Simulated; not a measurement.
Input file for the program: R-RI-MP2/aug-cc-pV(Q+d)Z on HCl (SMILES Cl) with ghost functions, monomers drawn apart or pushed together. Files ending in .json are basis or fitting sets from the Basis Set Exchange.

Input:
```yaml
crystal:
  periodic: [false, false, false]
  atoms:
    - {symbol: Cl, position_ang: [0.16152269, 0.47010764, 0.07032463]}
    - {symbol: H, position_ang: [-0.60971618, -0.44580183, -0.39279105]}
basis:
  gaussian:
    orbitals: aug-cc-pV_Q+d_Z.json
    fitting: {mean_field: def2-universal-JKFIT, correlation: aug-cc-pVQZ-RIFIT.json}
    ghost_atoms:
      - {symbol: Cl, position_ang: [-0.91224685, -1.36371737, 4.31131518]}
      - {symbol: H, position_ang: [-0.49270457, -0.71830348, 3.27839570]}
magnetization: {spin_polarized: false}
correlation: {method: mp2, electrons: outside_noble_gas}
scf: {lower_state_search: off}
```

It printed:

```
WARN dft: RAYON_NUM_THREADS=1 ignored (pool sized by the plan → 1); use --threads N
Functional definition: HF
these checks for a lower state are left out or cut short: stability, starts, cluster_reference, orbital_swaps, neighbouring_geometries, increment
integrals: 0.20 GiB planned
292 factors; integrals over basis functions are off by at most 5.5e0 eV
mean field: 0.37 GiB planned
mean field evaluation 1: about -12519.8791 eV, gradient 1.0e1 eV
mean field evaluation 2: about -12520.2294 eV, gradient 4.3e0 eV
mean field evaluation 4: about -12520.2797 eV, gradient 3.6e-1 eV
mean field -12520.28073351 eV, -460.1118304055 hartree, gradient 9.6e-7 eV, S^2 0.000000; 0 other end points of the search recorded, 0 dependent functions left out
5 core orbitals not correlated
548 factors; their error is unknown
reference -12520.28073351 eV, -460.1118304055 hartree; 4, 4 occupied and 261, 261 virtual orbitals, 548 factors
second order -6.13085937 eV of doubles, -0.00000000 eV of singles
Total energy: -12526.41159288 eV, -460.3371353316 hartree
Checks for a lower state left out: stability, starts, cluster_reference, orbital_swaps, neighbouring_geometries, increment
```

The run converged.

Cost: roughly 2.3 core-seconds.
